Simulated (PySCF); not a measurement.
# C6H5NO2: the cost of one run

Programs: PySCF 2.14.0, with density-fitted response routines of our own. Each step states its level of theory. These are calculated values for one molecule, in the gas phase or a continuum, unless marked as measured. Atoms are numbered from 0 throughout.

## 1. Starting geometry

14 atoms, charge 0, multiplicity 1; geometry from: GFN2-xTB.

Bonds of the start (Å): O0–N1 1.21, N1–O2 1.21, N1–C3 1.44, C3–C4 1.39, C4–C5 1.38, C5–C6 1.39, C6–C7 1.39, C7–C8 1.38, C8–C3 1.39, C4–H9 1.08, C5–H10 1.08, C6–H11 1.08, C7–H12 1.08, C8–H13 1.08.

## 2. Optimising the geometry at PBE0-D3(BJ)/def2-SVP

Job settings and geometry (Å):

```
{"job": {"xc": "PBE0", "basis": "def2-SVP", "d3": "d3bj", "grid": 1, "kind": "geom"}, "charge": 0, "multiplicity": 1}
O      2.830457    -1.077187    -0.452430
N      2.298188    -0.028151    -0.158636
O      2.889343     1.007888     0.058814
C      0.859340    -0.011261    -0.060314
C      0.214878     1.173863     0.272667
C     -1.164058     1.184910     0.364111
C     -1.884771     0.023551     0.127102
C     -1.232374    -1.155160    -0.203693
C      0.146151    -1.179475    -0.299736
H      0.802277     2.061343     0.451806
H     -1.679210     2.097738     0.620594
H     -2.961896     0.036953     0.200219
H     -1.800150    -2.054466    -0.386385
H      0.681147    -2.081019    -0.556286
```

Command:

```console
$ OMP_NUM_THREADS=1 python probes_run.py task.json out
```

The driver reads the jobs from task.json and runs them one after another.

Q: Estimate the wall time and peak memory of this first job on 1 thread of Intel Xeon Platinum 8488C, shared host.

About 87 s, with a peak of 0.6 GiB.
